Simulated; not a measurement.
For 1T (CdI2-type) ZrTe2, PBE-D3(BJ) (PAW) gives:

```
Quantity                                Result
------------------------------  --------------
equilibrium lattice constant a         3.876 Å
lattice parameter c                    6.549 Å
bulk modulus B0                       33.6 GPa
enthalpy of formation           -0.886 eV/atom
```

Problem. What does r²SCAN+rVV10 (plane waves, PAW) give for the same quantities?

Solution. 
- lattice constant a: 3.991 Å (rises by 3.0 %)
- lattice parameter c: 6.718 Å (increases by 2.6 %)
- bulk modulus: 24.8 GPa (drops by 26 %)
- formation enthalpy: -1.061 eV/atom (moves by -0.175 eV/atom)

Changes are worked out from the printed values.

Unless a cell is named, each level is at its own relaxed cell (PBE-D3(BJ) 28.40, r²SCAN+rVV10 30.89 Å³/atom).

Levels without +SOC leave out spin–orbit coupling, which shifts energies and cells of such heavy elements.

Caveats: the relaxation could not lower the start's symmetry, so the cell can be a saddle point above a distorted one (PBE-D3(BJ), r²SCAN+rVV10). The program's density-functional and Hartree–Fock values are scalar-relativistic unless marked +SOC, with PAW data made under PBE.
